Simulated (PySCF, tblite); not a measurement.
# C3H6O: deprotonation, part 4 of 4

tblite 0.8.0 and PySCF 2.14.0. Atoms count from 0. Earlier steps stand in the parts before.

## Step 36: Deprotonation: LC-wPBE/6-31G

This step combines the energies above: geometries from PBE0-D3(BJ)/ma-def2-SVP, zero-point and thermal terms from PBE0-D3(BJ)/ma-def2-SVP.

Job settings and geometry (Å):

```
{"job": {"kind": "ac", "geom": {"xc": "PBE0", "basis": "ma-def2-SVP", "d3": "d3bj", "grid": 1}, "hess": 1, "level": {"xc": "LC-wPBE", "basis": "6-31G", "grid": 3, "solvents": ["toluene"]}}, "charge": 0, "multiplicity": 1}
C      1.339318    -0.469921     0.352258
C      0.712429     0.711692     0.423983
O     -0.543315     1.004702     0.051938
C     -1.321678    -0.032298    -0.483897
H      0.876782    -1.377969    -0.036879
H      2.370209    -0.535903     0.701257
H      1.208020     1.602733     0.820973
H     -2.301507     0.396578    -0.727415
H     -0.864224    -0.442036    -1.401650
H     -1.452621    -0.851395     0.245032
```

Output (the driver's rows laid out field by field):

```text
deprotonation site by site, LC-wPBE/6-31G // PBE0-D3(BJ)/ma-def2-SVP

row 1
  formula                 C3H5O
  charge                  -1
  multiplicity            1
  smiles                  C=CO[CH2-]
  kept                    yes
  pieces                  1
  point_group             Cs
  atom                    3
  element                 C
  electronic              1825.42
  enthalpy                1788.03
  free_energy             1754.75
  solution                toluene 1600.77
  share_gas               1.921e-05
  share_solution          toluene 5.761e-06

row 2
  formula                 C3H5O
  charge                  -1
  multiplicity            1
  smiles                  C=[C-]OC
  kept                    yes
  pieces                  1
  point_group             Cs
  atom                    1
  element                 C
  electronic              1795.63
  enthalpy                1760.5
  free_energy             1728.45
  solution                toluene 1570.96
  share_gas               0.7781
  share_solution          toluene 0.9615

row 3
  formula                 C3H5O
  charge                  -1
  multiplicity            1
  smiles                  [CH-]=COC
  kept                    yes
  pieces                  1
  point_group             Cs
  atom                    0
  element                 C
  electronic              1798.08
  enthalpy                1764.29
  free_energy             1731.56
  solution                toluene 1578.94
  share_gas               0.2219
  share_solution          toluene 0.03845
```

Wall time 19 s (1 thread of Arm Neoverse V1, shared host).

Energy needed to remove a proton (kJ/mol, gas phase, 298 K for the thermal columns):

| site | product | electronic | enthalpy | free energy |
| --- | --- | --- | --- | --- |
| C3 | C=CO[CH2-] | 1825.4 | 1788.0 | 1754.8 |
| C1 | C=[C-]OC | 1795.6 | 1760.5 | 1728.5 |
| C0 | [CH-]=COC | 1798.1 | 1764.3 | 1731.6 |

Free energies in a continuum (kJ/mol, same sign; the bare proton is left unsolvated, so these are no solution acidities or basicities): toluene: C3 1600.8, C1 1571.0, C0 1578.9.

## Step 37: Single point (C3H6O): BLYP-D3(BJ)/ma-def2-TZVP

Geometry: PBE0-D3(BJ)/ma-def2-SVP.

Settings changed since step 36:

```diff
@@ -1,2 +1,2 @@
-{"job": {"kind": "ac", "geom": {"xc": "PBE0", "basis": "ma-def2-SVP", "d3": "d3bj", "grid": 1}, "hess": 1, "level": {"xc": "LC-wPBE", "basis": "6-31G", "grid": 3, "solvents": ["toluene"]}}, "charge": 0, "multiplicity": 1}
+{"job": {"kind": "sp", "xc": "BLYP", "basis": "ma-def2-TZVP", "d3": "d3bj", "grid": 4}, "charge": 0, "multiplicity": 1}
 C      1.339318    -0.469921     0.352258
```

Log:

```text
coarse grid: 8064 points
cycle   1  E = -193.0400005663  dE =  3.256e-01  |g| = 6.790e-01  |ddm| = 2.195e+00
cycle   2  E = -192.7945351530  dE =  2.455e-01  |g| = 1.287e+00  |ddm| = 1.404e+00
cycle   3  E = -193.1226857250  dE = -3.282e-01  |g| = 2.492e-01  |ddm| = 1.037e+00
cycle   4  E = -193.1329627894  dE = -1.028e-02  |g| = 1.127e-01  |ddm| = 2.172e-01
cycle   5  E = -193.1357128887  dE = -2.750e-03  |g| = 4.083e-02  |ddm| = 9.923e-02
cycle   6  E = -193.1361258139  dE = -4.129e-04  |g| = 1.186e-02  |ddm| = 3.685e-02
cycle   7  E = -193.1361613840  dE = -3.557e-05  |g| = 1.336e-03  |ddm| = 8.904e-03
cycle   8  E = -193.1361618377  dE = -4.537e-07  |g| = 4.270e-04  |ddm| = 1.884e-03
final grid: 208336 points
cycle   9  E = -193.1315484436  dE = -7.650e-05  |g| = 1.010e-02  |ddm| = 1.514e-01
cycle  10  E = -193.1315034538  dE =  4.499e-05  |g| = 1.803e-02  |ddm| = 1.493e-02
cycle  11  E = -193.1315663510  dE = -6.290e-05  |g| = 4.111e-03  |ddm| = 1.082e-02
cycle  12  E = -193.1315701324  dE = -3.781e-06  |g| = 6.626e-04  |ddm| = 3.388e-03
cycle  13  E = -193.1315702214  dE = -8.895e-08  |g| = 3.148e-04  |ddm| = 6.719e-04
cycle  14  E = -193.1315702443  dE = -2.287e-08  |g| = 7.844e-05  |ddm| = 2.319e-04
cycle  15  E = -193.1315702457  dE = -1.401e-09  |g| = 1.178e-05  |ddm| = 6.760e-05
converged SCF energy = -193.1315702457
```

Wall time 19 s (1 thread of Arm Neoverse V1, shared host); peak memory 0.49 GiB.

## Step 38: Single point (C₃H₅O−, C=CO[CH2-], multiplicity 1): BLYP-D3(BJ)/ma-def2-TZVP

Geometry: PBE0-D3(BJ)/ma-def2-SVP.

Job settings and geometry (Å):

```
{"job": {"kind": "sp", "xc": "BLYP", "basis": "ma-def2-TZVP", "d3": "d3bj", "grid": 4}, "charge": -1, "multiplicity": 1}
C      1.346923    -0.510347     0.395042
C      0.760711     0.708475     0.317407
O     -0.452054     1.042643    -0.061683
C     -1.442134     0.021718    -0.499815
H      0.812429    -1.421473     0.121911
H      2.381786    -0.577084     0.739330
H      1.347381     1.598312     0.605291
H     -0.923642    -0.540738    -1.316803
H     -1.490377    -0.706183     0.348998
```

Log:

```text
coarse grid: 7448 points
cycle   1  E = -192.2924375779  dE =  3.619e-01  |g| = 8.417e-01  |ddm| = 2.233e+00
cycle   2  E = -189.6049343448  dE =  2.688e+00  |g| = 2.864e+00  |ddm| = 5.625e+02
cycle   3  E = -192.4070824895  dE = -2.802e+00  |g| = 4.943e-01  |ddm| = 5.615e+02
cycle   4  E = -192.4474539996  dE = -4.037e-02  |g| = 3.807e-01  |ddm| = 5.481e+00
cycle   5  E = -192.4776471998  dE = -3.019e-02  |g| = 1.301e-01  |ddm| = 1.524e+01
cycle   6  E = -192.4825750370  dE = -4.928e-03  |g| = 5.543e-02  |ddm| = 1.263e+01
cycle   7  E = -192.4832552803  dE = -6.802e-04  |g| = 1.256e-02  |ddm| = 1.691e+00
cycle   8  E = -192.4832934166  dE = -3.814e-05  |g| = 6.448e-03  |ddm| = 9.000e-01
cycle   9  E = -192.4833051356  dE = -1.172e-05  |g| = 1.155e-03  |ddm| = 1.826e-01
cycle  10  E = -192.4833054588  dE = -3.232e-07  |g| = 2.622e-04  |ddm| = 3.517e-02
final grid: 192624 points
cycle  11  E = -192.4798968632  dE = -6.573e-05  |g| = 9.370e-03  |ddm| = 1.164e+00
cycle  12  E = -192.4798114553  dE =  8.541e-05  |g| = 2.114e-02  |ddm| = 9.415e-01
cycle  13  E = -192.4799149611  dE = -1.035e-04  |g| = 2.843e-03  |ddm| = 5.877e-01
cycle  14  E = -192.4799165559  dE = -1.595e-06  |g| = 1.060e-03  |ddm| = 3.841e-02
cycle  15  E = -192.4799168246  dE = -2.687e-07  |g| = 5.076e-04  |ddm| = 5.023e-02
cycle  16  E = -192.4799168942  dE = -6.965e-08  |g| = 1.117e-04  |ddm| = 2.079e-02
cycle  17  E = -192.4799168973  dE = -3.064e-09  |g| = 3.495e-05  |ddm| = 5.238e-03
converged SCF energy = -192.4799168973
```

It took 17 s on 1 thread of Arm Neoverse V1, shared host; peak memory 0.49 GiB.

## Step 39: Single point (C3H6O): BLYP-D3(BJ)/ma-def2-TZVP in acetone

Geometry: PBE0-D3(BJ)/ma-def2-SVP.

Job settings and geometry (Å):

```
{"job": {"kind": "sp", "xc": "BLYP", "basis": "ma-def2-TZVP", "d3": "d3bj", "grid": 4, "solvent": "acetone"}, "charge": 0, "multiplicity": 1}
C      1.339318    -0.469921     0.352258
C      0.712429     0.711692     0.423983
O     -0.543315     1.004702     0.051938
C     -1.321678    -0.032298    -0.483897
H      0.876782    -1.377969    -0.036879
H      2.370209    -0.535903     0.701257
H      1.208020     1.602733     0.820973
H     -2.301507     0.396578    -0.727415
H     -0.864224    -0.442036    -1.401650
H     -1.452621    -0.851395     0.245032
```

Log:

```text
final grid: 208336 points
cycle   1  E = -193.1356832602  dE = -2.957e-04  |g| = 1.986e-02  |ddm| = 1.644e-01
cycle   2  E = -193.1354406421  dE =  2.426e-04  |g| = 4.102e-02  |ddm| = 3.977e-02
cycle   3  E = -193.1357720839  dE = -3.314e-04  |g| = 6.810e-03  |ddm| = 2.557e-02
cycle   4  E = -193.1357822388  dE = -1.015e-05  |g| = 2.019e-03  |ddm| = 5.440e-03
cycle   5  E = -193.1357832289  dE = -9.901e-07  |g| = 4.919e-04  |ddm| = 1.611e-03
cycle   6  E = -193.1357832795  dE = -5.061e-08  |g| = 1.525e-04  |ddm| = 3.412e-04
cycle   7  E = -193.1357832849  dE = -5.379e-09  |g| = 2.554e-05  |ddm| = 1.113e-04
converged SCF energy = -193.1357832849
```

It took 11 s on 1 thread of Arm Neoverse V1, shared host; peak memory 0.63 GiB.

## Step 40: Single point (C₃H₅O−, C=CO[CH2-], multiplicity 1): BLYP-D3(BJ)/ma-def2-TZVP in acetone

Geometry: PBE0-D3(BJ)/ma-def2-SVP.

Job settings and geometry (Å):

```
{"job": {"kind": "sp", "xc": "BLYP", "basis": "ma-def2-TZVP", "d3": "d3bj", "grid": 4, "solvent": "acetone"}, "charge": -1, "multiplicity": 1}
C      1.346923    -0.510347     0.395042
C      0.760711     0.708475     0.317407
O     -0.452054     1.042643    -0.061683
C     -1.442134     0.021718    -0.499815
H      0.812429    -1.421473     0.121911
H      2.381786    -0.577084     0.739330
H      1.347381     1.598312     0.605291
H     -0.923642    -0.540738    -1.316803
H     -1.490377    -0.706183     0.348998
```

Log:

```text
final grid: 192624 points
cycle   1  E = -192.5701383319  dE = -2.694e-03  |g| = 1.081e-01  |ddm| = 8.904e+00
cycle   2  E = -192.5521861590  dE =  1.795e-02  |g| = 2.839e-01  |ddm| = 6.202e-01
cycle   3  E = -192.5735194017  dE = -2.133e-02  |g| = 2.947e-02  |ddm| = 4.382e-01
cycle   4  E = -192.5737087116  dE = -1.893e-04  |g| = 8.703e-03  |ddm| = 3.764e-02
cycle   5  E = -192.5737232031  dE = -1.449e-05  |g| = 2.652e-03  |ddm| = 1.054e-02
cycle   6  E = -192.5737249891  dE = -1.786e-06  |g| = 5.272e-04  |ddm| = 3.567e-03
cycle   7  E = -192.5737250596  dE = -7.044e-08  |g| = 1.267e-04  |ddm| = 1.268e-03
cycle   8  E = -192.5737250625  dE = -2.916e-09  |g| = 7.561e-05  |ddm| = 1.915e-04
converged SCF energy = -192.5737250625
```

It took 11 s on 1 thread of Arm Neoverse V1, shared host; peak memory 0.6 GiB.

## Step 41: Single point (C₃H₅O−, C=[C-]OC, multiplicity 1): BLYP-D3(BJ)/ma-def2-TZVP

Geometry: PBE0-D3(BJ)/ma-def2-SVP.

Job settings and geometry (Å):

```
{"job": {"kind": "sp", "xc": "BLYP", "basis": "ma-def2-TZVP", "d3": "d3bj", "grid": 4}, "charge": -1, "multiplicity": 1}
C      1.017290    -0.560639     0.805876
C      0.574037     0.732849     0.810846
O     -0.493429     1.039804    -0.049545
C     -1.059133     0.057768    -0.865333
H      0.633464    -1.405009     0.200241
H      1.850141    -0.819346     1.470748
H     -1.868448     0.532367    -1.447774
H     -0.323559    -0.380181    -1.572081
H     -1.488848    -0.782453    -0.280780
```

Log:

```text
coarse grid: 7448 points
cycle   1  E = -192.2985964576  dE =  3.311e-01  |g| = 8.374e-01  |ddm| = 2.218e+00
cycle   2  E = -188.4446519860  dE =  3.854e+00  |g| = 3.104e+00  |ddm| = 5.422e+01
cycle   3  E = -192.4359207308  dE = -3.991e+00  |g| = 4.321e-01  |ddm| = 5.411e+01
cycle   4  E = -192.4453262423  dE = -9.406e-03  |g| = 4.075e-01  |ddm| = 1.630e+00
cycle   5  E = -192.4883967909  dE = -4.307e-02  |g| = 7.981e-02  |ddm| = 5.249e-01
cycle   6  E = -192.4898867633  dE = -1.490e-03  |g| = 3.231e-02  |ddm| = 1.048e-01
cycle   7  E = -192.4901284262  dE = -2.417e-04  |g| = 1.050e-02  |ddm| = 6.623e-02
cycle   8  E = -192.4901556442  dE = -2.722e-05  |g| = 5.718e-03  |ddm| = 7.689e-02
cycle   9  E = -192.4901625392  dE = -6.895e-06  |g| = 1.044e-03  |ddm| = 1.144e-02
final grid: 192624 points
cycle  10  E = -192.4860947613  dE = -5.608e-05  |g| = 7.501e-03  |ddm| = 1.191e-01
cycle  11  E = -192.4860577878  dE =  3.697e-05  |g| = 1.494e-02  |ddm| = 3.098e-02
cycle  12  E = -192.4861051948  dE = -4.741e-05  |g| = 2.356e-03  |ddm| = 2.753e-02
cycle  13  E = -192.4861063292  dE = -1.134e-06  |g| = 6.016e-04  |ddm| = 3.037e-03
cycle  14  E = -192.4861064106  dE = -8.134e-08  |g| = 2.726e-04  |ddm| = 2.159e-03
cycle  15  E = -192.4861064253  dE = -1.475e-08  |g| = 1.297e-04  |ddm| = 1.291e-03
cycle  16  E = -192.4861064301  dE = -4.812e-09  |g| = 1.908e-05  |ddm| = 4.280e-04
converged SCF energy = -192.4861064301
```

It took 17 s on 1 thread of Arm Neoverse V1, shared host; peak memory 0.49 GiB.

## Step 42: Single point (C3H5O−, C=[C-]OC, multiplicity 1): BLYP-D3(BJ)/ma-def2-TZVP in acetone

Geometry: PBE0-D3(BJ)/ma-def2-SVP.

Settings changed since step 41:

```diff
@@ -1,2 +1,2 @@
-{"job": {"kind": "sp", "xc": "BLYP", "basis": "ma-def2-TZVP", "d3": "d3bj", "grid": 4}, "charge": -1, "multiplicity": 1}
+{"job": {"kind": "sp", "xc": "BLYP", "basis": "ma-def2-TZVP", "d3": "d3bj", "grid": 4, "solvent": "acetone"}, "charge": -1, "multiplicity": 1}
 C      1.017290    -0.560639     0.805876
```

Log:

```text
final grid: 192624 points
cycle   1  E = -192.5791128221  dE = -2.361e-03  |g| = 1.200e-01  |ddm| = 1.694e+00
cycle   2  E = -192.5577208831  dE =  2.139e-02  |g| = 2.963e-01  |ddm| = 5.520e-01
cycle   3  E = -192.5835526524  dE = -2.583e-02  |g| = 2.264e-02  |ddm| = 3.743e-01
cycle   4  E = -192.5836716548  dE = -1.190e-04  |g| = 8.245e-03  |ddm| = 2.164e-02
cycle   5  E = -192.5836866767  dE = -1.502e-05  |g| = 3.095e-03  |ddm| = 7.442e-03
cycle   6  E = -192.5836883396  dE = -1.663e-06  |g| = 8.895e-04  |ddm| = 2.198e-03
cycle   7  E = -192.5836884935  dE = -1.539e-07  |g| = 1.794e-04  |ddm| = 6.383e-04
cycle   8  E = -192.5836885002  dE = -6.741e-09  |g| = 6.026e-05  |ddm| = 1.976e-04
converged SCF energy = -192.5836885002
```

Run time: 11 s. Hardware: 1 thread of Arm Neoverse V1, shared host; peak memory 0.6 GiB.

## Step 43: Single point (C3H5O−, [CH-]=COC, multiplicity 1): BLYP-D3(BJ)/ma-def2-TZVP

Geometry: PBE0-D3(BJ)/ma-def2-SVP.

Job settings and geometry (Å):

```
{"job": {"kind": "sp", "xc": "BLYP", "basis": "ma-def2-TZVP", "d3": "d3bj", "grid": 4}, "charge": -1, "multiplicity": 1}
C      1.350589    -0.476097     0.171556
C      0.779944     0.725712     0.312118
O     -0.581524     1.012415     0.074443
C     -1.347596    -0.072638    -0.335769
H      2.425930    -0.372459     0.432418
H      1.223778     1.692955     0.625764
H     -2.378605     0.296981    -0.482076
H     -0.963072    -0.517899    -1.273755
H     -1.336455    -0.890956     0.410215
```

Log:

```text
coarse grid: 7448 points
cycle   1  E = -192.2820308495  dE =  3.775e-01  |g| = 8.763e-01  |ddm| = 2.223e+00
cycle   2  E = -189.0727691971  dE =  3.209e+00  |g| = 2.592e+00  |ddm| = 7.506e+02
cycle   3  E = -192.4460807667  dE = -3.373e+00  |g| = 3.520e-01  |ddm| = 7.505e+02
cycle   4  E = -192.4742842285  dE = -2.820e-02  |g| = 2.584e-01  |ddm| = 1.640e+00
cycle   5  E = -192.4871250552  dE = -1.284e-02  |g| = 1.002e-01  |ddm| = 2.259e+00
cycle   6  E = -192.4890284610  dE = -1.903e-03  |g| = 5.715e-02  |ddm| = 2.415e-01
cycle   7  E = -192.4897710131  dE = -7.426e-04  |g| = 2.163e-02  |ddm| = 1.231e+00
cycle   8  E = -192.4899085313  dE = -1.375e-04  |g| = 6.700e-03  |ddm| = 4.045e-01
cycle   9  E = -192.4899171954  dE = -8.664e-06  |g| = 1.097e-03  |ddm| = 8.889e-02
final grid: 192624 points
cycle  10  E = -192.4864641130  dE = -4.584e-05  |g| = 9.752e-03  |ddm| = 5.358e-01
cycle  11  E = -192.4863547569  dE =  1.094e-04  |g| = 2.283e-02  |ddm| = 4.755e-01
cycle  12  E = -192.4864796241  dE = -1.249e-04  |g| = 4.829e-03  |ddm| = 3.439e-01
cycle  13  E = -192.4864858702  dE = -6.246e-06  |g| = 9.494e-04  |ddm| = 4.116e-02
cycle  14  E = -192.4864860925  dE = -2.223e-07  |g| = 2.590e-04  |ddm| = 2.336e-03
cycle  15  E = -192.4864861067  dE = -1.424e-08  |g| = 7.879e-05  |ddm| = 1.125e-03
cycle  16  E = -192.4864861084  dE = -1.658e-09  |g| = 9.998e-06  |ddm| = 1.148e-03
converged SCF energy = -192.4864861084
```

Run time: 17 s. Hardware: 1 thread of Arm Neoverse V1, shared host; peak memory 0.49 GiB.

## Step 44: Single point (C3H5O−, [CH-]=COC, multiplicity 1): BLYP-D3(BJ)/ma-def2-TZVP in acetone

Geometry: PBE0-D3(BJ)/ma-def2-SVP.

Settings changed since step 43:

```diff
@@ -1,2 +1,2 @@
-{"job": {"kind": "sp", "xc": "BLYP", "basis": "ma-def2-TZVP", "d3": "d3bj", "grid": 4}, "charge": -1, "multiplicity": 1}
+{"job": {"kind": "sp", "xc": "BLYP", "basis": "ma-def2-TZVP", "d3": "d3bj", "grid": 4, "solvent": "acetone"}, "charge": -1, "multiplicity": 1}
 C      1.350589    -0.476097     0.171556
```

Log:

```text
final grid: 192624 points
cycle   1  E = -192.5780330626  dE = -1.724e-03  |g| = 1.070e-01  |ddm| = 3.375e+00
cycle   2  E = -192.5600052880  dE =  1.803e-02  |g| = 2.675e-01  |ddm| = 7.153e-01
cycle   3  E = -192.5815215317  dE = -2.152e-02  |g| = 3.057e-02  |ddm| = 5.440e-01
cycle   4  E = -192.5817260144  dE = -2.045e-04  |g| = 7.366e-03  |ddm| = 3.265e-02
cycle   5  E = -192.5817362787  dE = -1.026e-05  |g| = 2.209e-03  |ddm| = 9.000e-03
cycle   6  E = -192.5817370273  dE = -7.487e-07  |g| = 9.118e-04  |ddm| = 2.096e-03
cycle   7  E = -192.5817372178  dE = -1.905e-07  |g| = 1.897e-04  |ddm| = 7.728e-04
cycle   8  E = -192.5817372260  dE = -8.239e-09  |g| = 6.479e-05  |ddm| = 1.833e-04
converged SCF energy = -192.5817372260
```

It took 11 s on 1 thread of Arm Neoverse V1, shared host; peak memory 0.59 GiB.

## Step 45: Deprotonation: BLYP-D3(BJ)/ma-def2-TZVP

This step combines the energies above: geometries from PBE0-D3(BJ)/ma-def2-SVP, zero-point and thermal terms from PBE0-D3(BJ)/ma-def2-SVP.

Job settings and geometry (Å):

```
{"job": {"kind": "ac", "geom": {"xc": "PBE0", "basis": "ma-def2-SVP", "d3": "d3bj", "grid": 1}, "hess": 1, "level": {"xc": "BLYP", "basis": "ma-def2-TZVP", "d3": "d3bj", "grid": 4, "solvents": ["acetone"]}}, "charge": 0, "multiplicity": 1}
C      1.339318    -0.469921     0.352258
C      0.712429     0.711692     0.423983
O     -0.543315     1.004702     0.051938
C     -1.321678    -0.032298    -0.483897
H      0.876782    -1.377969    -0.036879
H      2.370209    -0.535903     0.701257
H      1.208020     1.602733     0.820973
H     -2.301507     0.396578    -0.727415
H     -0.864224    -0.442036    -1.401650
H     -1.452621    -0.851395     0.245032
```

Output (the driver's rows laid out field by field):

```text
deprotonation site by site, BLYP-D3(BJ)/ma-def2-TZVP // PBE0-D3(BJ)/ma-def2-SVP

row 1
  formula                 C3H5O
  charge                  -1
  multiplicity            1
  smiles                  C=CO[CH2-]
  kept                    yes
  pieces                  1
  point_group             Cs
  atom                    3
  element                 C
  electronic              1710.92
  enthalpy                1673.52
  free_energy             1640.25
  solution                acetone 1405.02
  share_gas               0.002696
  share_solution          acetone 9.694e-05

row 2
  formula                 C3H5O
  charge                  -1
  multiplicity            1
  smiles                  C=[C-]OC
  kept                    yes
  pieces                  1
  point_group             Cs
  atom                    1
  element                 C
  electronic              1694.66
  enthalpy                1659.54
  free_energy             1627.48
  solution                acetone 1382.34
  share_gas               0.4655
  share_solution          acetone 0.9117

row 3
  formula                 C3H5O
  charge                  -1
  multiplicity            1
  smiles                  [CH-]=COC
  kept                    yes
  pieces                  1
  point_group             Cs
  atom                    0
  element                 C
  electronic              1693.67
  enthalpy                1659.87
  free_energy             1627.15
  solution                acetone 1388.13
  share_gas               0.5318
  share_solution          acetone 0.0882
```

Run time: 1.9 min. Hardware: 1 thread of Arm Neoverse V1, shared host; peak memory 0.59 GiB.

Energy needed to remove a proton (kJ/mol, gas phase, 298 K for the thermal columns):

| site | product | electronic | enthalpy | free energy |
| --- | --- | --- | --- | --- |
| C3 | C=CO[CH2-] | 1710.9 | 1673.5 | 1640.2 |
| C1 | C=[C-]OC | 1694.7 | 1659.5 | 1627.5 |
| C0 | [CH-]=COC | 1693.7 | 1659.9 | 1627.2 |

Free energies in a continuum (kJ/mol, same sign; the bare proton is left unsolvated, so these are no solution acidities or basicities): acetone: C3 1405.0, C1 1382.3, C0 1388.1.

## Step 46: What came out

This closing draws on all 4 parts.

| quantity | value |
| --- | --- |
| strongest single infrared mode (GFN2-xTB) | 1709 cm⁻¹, 188 km/mol |
| zero-point energy (GFN2-xTB) | 51.8 kcal/mol |
| point group | Cs |
| rotational constants (main isotopes) | 18.60, 6.36, 4.89 GHz |
| ΔH of deprotonation, C3 (wB97X-D3(BJ)/ma-def2-TZVP) | 1708.1 kJ/mol |
| ΔH of deprotonation, C1 (wB97X-D3(BJ)/ma-def2-TZVP) | 1686.8 kJ/mol |
| ΔH of deprotonation, C0 (wB97X-D3(BJ)/ma-def2-TZVP) | 1685.8 kJ/mol |
| ΔH of deprotonation, C3 (LC-wPBE/6-31G) | 1788.0 kJ/mol |
| ΔH of deprotonation, C1 (LC-wPBE/6-31G) | 1760.5 kJ/mol |
| ΔH of deprotonation, C3 (BLYP-D3(BJ)/ma-def2-TZVP) | 1673.5 kJ/mol |
| ΔH of deprotonation, C1 (BLYP-D3(BJ)/ma-def2-TZVP) | 1659.5 kJ/mol |

In words: All 24 modes are real, so the xTB geometry is a minimum. The strongest single mode, at 1709 cm⁻¹, moves mainly C1 and C0. Unscaled tight-binding wavenumbers are off by several per cent, some by more. Its intensities can rank the bands wrongly. The optimisation took 2 steps and gained 0.029 eV; among the close pairs (by a distance rule), C0–H5 changed most, from 1.073 to 1.090 Å (PBE0/ma-def2-SVP). At wB97X-D3(BJ)/ma-def2-TZVP the ΔH of deprotonation runs from 1685.8 kJ/mol (C0) to 1708.1 kJ/mol (C3). At LC-wPBE/6-31G the ΔH of deprotonation runs from 1760.5 kJ/mol (C1) to 1788.0 kJ/mol (C3). 6-31G has no diffuse functions, so free anions lie too high and their energies here are off. At BLYP-D3(BJ)/ma-def2-TZVP the ΔH of deprotonation runs from 1659.5 kJ/mol (C1) to 1673.5 kJ/mol (C3).
